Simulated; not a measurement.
Input for the program: R-CCSD(T)/aug-cc-pV(D+d)Z on H2O (SMILES O) with ghost functions, monomers drawn apart or pushed together. Files ending in .json are basis or fitting sets from the Basis Set Exchange.

Input:
```yaml
crystal:
  periodic: [false, false, false]
  atoms:
    - {symbol: O, position_ang: [0.21157495, 0.56181731, 0.17730787]}
    - {symbol: H, position_ang: [0.72367650, -0.15697846, -0.20989852]}
    - {symbol: H, position_ang: [-0.66149254, 0.51654990, -0.22834170]}
basis:
  gaussian:
    orbitals: aug-cc-pV_D+d_Z.json
    ghost_atoms:
      - {symbol: Cl, position_ang: [0.05707228, 0.35058009, 4.05305466]}
      - {symbol: H, position_ang: [0.13291127, 0.47090743, 2.75655194]}
magnetization: {spin_polarized: false}
correlation: {method: ccsd_t, electrons: outside_noble_gas}
scf: {lower_state_search: off}
```

Output:

```
WARN dft: RAYON_NUM_THREADS=1 ignored (pool sized by the plan → 1); use --threads N
Functional definition: HF
these checks for a lower state are left out or cut short: stability, starts, cluster_reference, orbital_swaps, neighbouring_geometries, increment
integrals: 0.06 GiB planned
653 factors; integrals over basis functions are off by at most 7.9e-4 eV
mean field: 0.10 GiB planned
mean field evaluation 1: about -2067.3138 eV, gradient 3.3e1 eV
mean field evaluation 2: about -2067.3131 eV, gradient 3.3e1 eV
mean field evaluation 4: about -2069.1756 eV, gradient 1.5e0 eV
mean field evaluation 8: about -2069.1834 eV, gradient 5.9e-4 eV
mean field -2069.18339891 eV, -76.0410873669 hartree, gradient 2.1e-6 eV, S^2 0.000000; 0 other end points of the search recorded, 0 dependent functions left out
1 core orbitals not correlated
reference -2069.18339891 eV, -76.0410873669 hartree; 4, 4 occupied and 77, 77 virtual orbitals, 653 factors
second order -5.98860447 eV of doubles, -0.00000000 eV of singles
coupled cluster: 0.21 GiB planned
cycle   1  -6.04522161 eV  change   -5.7e-2 eV  update   5.2e-2
cycle   2  -6.16564388 eV  change   -1.2e-1 eV  update   1.4e-2
cycle   3  -6.20166157 eV  change   -3.6e-2 eV  update   7.1e-3
cycle   4  -6.19934186 eV  change    2.3e-3 eV  update   1.3e-3
cycle   5  -6.19900258 eV  change    3.4e-4 eV  update   4.5e-4
cycle   6  -6.19913944 eV  change   -1.4e-4 eV  update   1.2e-4
cycle   7  -6.19910356 eV  change    3.6e-5 eV  update   4.2e-5
cycle   8  -6.19908723 eV  change    1.6e-5 eV  update   1.3e-5
cycle   9  -6.19908567 eV  change    1.6e-6 eV  update   4.7e-6
perturbative correction -0.14405907 eV, -0.0052940732 hartree
Total energy: -2075.52654365 eV, -76.2741936366 hartree
Checks for a lower state left out: stability, starts, cluster_reference, orbital_swaps, neighbouring_geometries, increment
```

Self-consistency was reached.

Cost: about 2.9 core-seconds (a rough figure).
